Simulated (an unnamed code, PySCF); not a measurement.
System: C₂H₅F₂Si (charge 0, doublet). It need not be the lowest isomer of its formula. SMILES: F[Si](F)(C)[CH2]
Coordinates optimised at B3LYP-D3(BJ)/def2-TZVP (unnamed code):
```
Si
F 1 1.6000
F 1 1.6001 2 106.85
C 1 1.8288 2 108.47 3 116.85
H 4 1.0839 1 122.55 2 31.53
H 4 1.0840 5 114.89 1 -178.28
C 1 1.8491 2 108.48 3 -116.68
H 7 1.0916 1 110.82 2 -62.02
H 7 1.0916 8 108.11 1 121.61
H 7 1.0921 8 108.27 9 117.07
```
Charge 0, spin multiplicity 2.


Quantity: enthalpy of formation at 298 K (from the atomisation energy, B3LYP-D3(BJ)/def2-TZVP harmonic zero-point and thermal terms from PySCF, and the atoms' enthalpies of formation in the G2/97 table, which holds older values for B and Si; no spin-orbit terms, and no core term in the frozen-core levels), in kJ/mol. Correlated levels leave the core frozen unless marked. Open shells are spin-unrestricted. No spin-orbit coupling. No relativistic terms. The coupled-cluster limit lacks core correlation, which all-electron functionals hold. CBS(X,Y): correlation extrapolated as X^-3; Hartree-Fock from the larger set.

```tsv
level	program	enthalpy of formation at 298 K (kJ/mol)
PBE0-D4/def2-TZVPD	unnamed code + dftd4	-701.3
```

Task: Estimate the value at CCSD(T)/CBS(cc-pV(T+d)Z,cc-pV(Q+d)Z) as computed with the unnamed code.

Result: -726.1 kJ/mol
